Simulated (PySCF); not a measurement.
Protonation sites of butylamine

System: `CCCCN` (C4H11N). Non-hydrogen atoms are numbered in `[CH3:1][CH2:2][CH2:3][CH2:4][NH2:5]`.

These are calculated values, ωB97X-D3(BJ)/def2-TZVP in PySCF (grid level 2) at geometries from PBE0-D3(BJ)/def2-SVP. Zero-point and thermal terms (298.15 K, 1 bar) come from unscaled PBE0-D3(BJ)/def2-SVP harmonic frequencies, with soft modes damped to free rotors in the entropy.

| site | product | PA / kJ/mol | GB / kJ/mol |
| --- | --- | --- | --- |
| N5 (amine nitrogen) | `CCCC[NH3+]` | 934 | 902 |

PA is −ΔH and GB is −ΔG of B + H⁺ → BH⁺ in the gas phase. Sites whose products fell apart, merged with another or lost in a GFN2-xTB screen aren't listed.

In DMF the product from N5 is solvated 265 kJ/mol more strongly than the parent (electrostatics only).

In methanol the product from N5 is solvated 264 kJ/mol more strongly than the parent (electrostatics only).

Measured values (NIST Chemistry WebBook, evaluated or the median of agreeing entries): proton affinity (−ΔH) 922 kJ/mol (computed 934, difference 12); gas-phase basicity (−ΔG) 887 kJ/mol (computed 902, difference 16).

Differences come from unrounded values, so a last digit can differ from that of the printed terms.

The PySCF run behind this (16 atoms in its input) took 11 min of wall time on one thread of Arm Neoverse V2, with a peak memory of 0.92 GiB. The host was shared, so the time is rough.
